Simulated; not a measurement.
Species: Mn, charge 1, septet.

Total energies in hartree. Radicals and triplets start from unrestricted determinants; spin-orbit coupling is neglected. The -DK rows use spin-free X2C, correlate 3s3p of the metal (1s2s2p frozen) and give its partners the cc-pVXZ-DK valence sets. Open-shell metal atoms are single determinants, not pure terms.

| species | HF/cc-pwCVTZ-DK | CCSD(T)/cc-pwCVTZ-DK | HF/cc-pwCVQZ-DK | CCSD(T)/cc-pwCVQZ-DK | CCSDT(Q)/cc-pwCVTZ-DK |
|---|---|---|---|---|---|
| 1: Mn+ (septet) | -1157.16597 | -1157.67438 | -1157.16785 | -1157.70385 | -1157.67433 |
| 2: Mn++ (sextet) | -1156.62015 | -1157.10066 | -1156.62212 | -1157.12909 | -1157.10065 |

Task: Work out the second ionisation energy (Mn++ (sextet) against Mn+ (septet)) in eV: take Hartree-Fock from cc-pwCVQZ-DK, extrapolate the CCSD(T) correlation energy as X^-3 (X = 3, 4), and add CCSDT(Q) - CCSD(T) in cc-pwCVTZ-DK. 1 hartree = 27.211 eV.

Result: 
Species 1: correlation (64·(-0.53600) - 27·(-0.50841))/37 = -0.55613; step +0.00005; E1 = -1157.16785 + (-0.55613) + (+0.00005) = -1157.72393
Species 2: correlation (64·(-0.50697) - 27·(-0.48051))/37 = -0.52628; step +0.00001; E2 = -1156.62212 + (-0.52628) + (+0.00001) = -1157.14839
-1·E1 +1·E2 = 0.57554 hartree = 15.66 eV. Measured: 15.64 eV (NIST values in pymatgen's periodic table), between the lowest fine-structure levels. The composite differs from it by +0.02 eV; spin-orbit terms and the partners' cores are not in it.
